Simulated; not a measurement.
Job for the program: R-wB97M-V/def2-TZVPPD on SiH4 (SMILES [SiH4]) with ghost functions, monomers drawn apart or pushed together. Files ending in .json are basis or fitting sets from the Basis Set Exchange.

Input:
```yaml
crystal:
  periodic: [false, false, false]
  atoms:
    - {symbol: Si, position_ang: [0.12989718, 0.03255411, 3.50079470]}
    - {symbol: H, position_ang: [1.53389080, -0.40902653, 3.34858698]}
    - {symbol: H, position_ang: [-0.74304385, -0.79847573, 2.64097816]}
    - {symbol: H, position_ang: [0.00808726, 1.45086777, 3.09758738]}
    - {symbol: H, position_ang: [-0.28731201, -0.11916106, 4.91336554]}
basis:
  gaussian:
    orbitals: def2-TZVPPD.json
    ghost_atoms:
      - {symbol: Si, position_ang: [-0.16226998, -0.03845247, -0.10104313]}
      - {symbol: H, position_ang: [0.14622033, 0.30485889, -1.50794244]}
      - {symbol: H, position_ang: [-0.48199000, -1.47965413, -0.00114178]}
      - {symbol: H, position_ang: [-1.31833862, 0.76031858, 0.36213345]}
      - {symbol: H, position_ang: [1.01365750, 0.26415527, 0.74582010]}
hamiltonian:
  xc: {name: wB97M-V}
scf: {lower_state_search: off}
```

What total energy does the run end on?

-291.8466 hartree.

How many basis functions does it have, and what does it roughly cost on one machine?

232 functions; very roughly 5 core-seconds.
